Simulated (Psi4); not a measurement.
Approach curve of the dimer CH4 ··· C2H6 (SMILES C and CC). Monomers: optimised at B3LYP-D3(BJ) (def2-TZVP), held rigid. Orientation: lowest of the rigid-body minima from ten starts at GFN2-xTB. R is the distance of the centres of mass, along which the second monomer moves.

- PBE-D3(BJ)/def2-TZVP, counterpoise-corrected (Psi4)
- PBE0/def2-TZVP, counterpoise-corrected (Psi4)
- SAPT0/jun-cc-pVDZ, frozen core (Psi4)

Interaction energies in kcal/mol:

| R / Å | PBE-D3(BJ)/def2-TZVP | PBE0/def2-TZVP |
|---|---|---|
| 3.37 | -0.11 | 1.12 |
| 3.53 | -0.66 | 0.47 |
| 3.79 | -0.96 | -0.02 |
| 3.96 | -0.96 | -0.14 |
| 4.20 | -0.84 | -0.18 |
| 4.38 | -0.72 | -0.17 |
| 4.65 | -0.54 | -0.14 |
| 4.93 | -0.39 | -0.09 |
| 5.49 | -0.19 | -0.04 |
| 6.18 | -0.08 | -0.01 |
| 7.13 | -0.03 | 0.00 |
| 8.42 | -0.01 | 0.00 |

Question: Estimate the SAPT0/jun-cc-pVDZ values at these points.

Answer: 3.37: 0.74; 3.53: 0.12; 3.79: -0.28; 3.96: -0.35; 4.20: -0.34; 4.38: -0.30; 4.65: -0.23; 4.93: -0.17; 5.49: -0.09; 6.18: -0.05; 7.13: -0.02; 8.42: -0.01 (kcal/mol).
